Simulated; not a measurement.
`NC1C=CC1` → `C=C=C(C)N`  (isomerisation)

Gas-phase electronic energies from the program, PBE0-D4/def2-TZVP geometries. CCSD(T)/CBS adds triple-zeta CCSD(T) − MP2 to the extrapolated MP2 energy (def2 sets, frozen cores). Functionals use def2-TZVPP. Each species was taken in one conformer, which may not be the lowest.

`NC1C=CC1`:

Z-matrix (Å, degrees):
```
C
C 1 1.509
N 1 1.439 2 116.2
C 1 1.575 2 85.5 3 122.9
H 1 1.096 2 112.9 3 -125.8
C 2 1.334 1 94.3 3 -124.7
H 2 1.084 1 131.6 3 56.4
H 3 1.012 1 111.3 2 174.1
H 3 1.013 1 110.7 2 54.1
H 4 1.095 1 116.4 2 119.1
H 4 1.094 1 112.9 2 -114.0
H 6 1.084 2 133.1 1 -175.9
```

`C=C=C(C)N`:

Cartesian coordinates in Å:
```
C -0.951 -1.773 -1.098
C -0.425 -0.718 -0.547
C 0.054 0.350 0.042
C 0.704 0.285 1.389
N -0.062 1.645 -0.488
H -0.374 -2.433 -1.743
H -1.993 -2.044 -0.939
H 1.734 0.656 1.337
H 0.727 -0.737 1.762
H 0.161 0.914 2.100
H -0.350 1.657 -1.455
H 0.776 2.197 -0.360
```

Q: Is it downhill or uphill in electronic energy at CCSD(T)/CBS, and by how much? (Estimate.)

A: The calculation gave: Nearly level: ΔE = -0.9 kJ/mol.

Q: What do these levels give: PBE-D4, B97M-V, r2SCANh-D4, r2SCAN0-D4, BLYP, r2SCAN, r2SCANh, HF/def2-SVP, HF/def2-TZVPP, CCSD/def2-TZVPP, MP2/CBS(def2), CCSD/CBS(def2)? (Estimate.)

A: The calculation gave: PBE-D4 -13.8, B97M-V -15.1, r2SCANh-D4 -13.6, r2SCAN0-D4 -6.8, BLYP -40.8, r2SCAN -18.5, r2SCANh -13.8, HF/def2-SVP -9.8, HF/def2-TZVPP -13.2, CCSD/def2-TZVPP -1.0, MP2/CBS(def2) 5.9, CCSD/CBS(def2) 0.1 kJ/mol.

Largest T1 diagnostic among the species: 0.012.

In def2-TZVPP, CCSD(T) changes the Hartree–Fock value by +11.3 kJ/mol (the triples alone add −0.9 kJ/mol) and MP2 changes it by +18.0 kJ/mol. From BLYP to BHLYP (50 % exact exchange), in def2-TZVPP and without D4, ΔE moves by +25.1 kJ/mol. Leaving LDA and LC-ωPBE aside and taking each functional with its dispersion term where it has one, the values, not all of them listed here, spread over 44.5 kJ/mol, from BLYP-D4 to PBE-QIDH. LDA lies +13.4 kJ/mol from PBE without D4.

Wall-clock times of runs on species here (12 atoms): BLYP-D4/def2-TZVPP single point (2 runs), 1.2 to 2 s each; PBE-D4/def2-TZVPP single point (2 runs), 1.6 to 2.4 s each; r2SCAN0-D4/def2-TZVPP single point (2 runs), 2.3 to 3.8 s each; CCSD(T)/def2-SVP single point (2 runs), 3.1 to 4.2 s each; PBE0-D4/def2-TZVP relaxation (2 runs), 21 to 22 s each; PBE0-D4/def2-TZVP vibrational analysis (2 runs), 93 s to 2.1 min each. They ran on 4 threads of Arm Neoverse V2 or Intel Xeon Platinum 8581C. The hosts were shared with other jobs. The program was a development build.
